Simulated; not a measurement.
# hcp Co

Level of theory: PBEsol (PAW).

Run with plane-wave cutoff 500 eV, 22×14×1 k mesh (along the axes of the cell as run), Fermi–Dirac smearing 0.1 eV, scalar-relativistic PAW data made under PBE.

Cell: relaxed at this level.

| Quantity | Result |
|---|---|
| surface energy of the (10-10) face | 2.71 J/m² |
| work function of the (10-10) face | 4.87 eV |

The slab of 12 atoms is relaxed and unreconstructed.

Static lattice: no zero-point or thermal effects.

The result took around 2.0 core-hours (rough).

The program is a quantum-chemistry and plane-wave code.
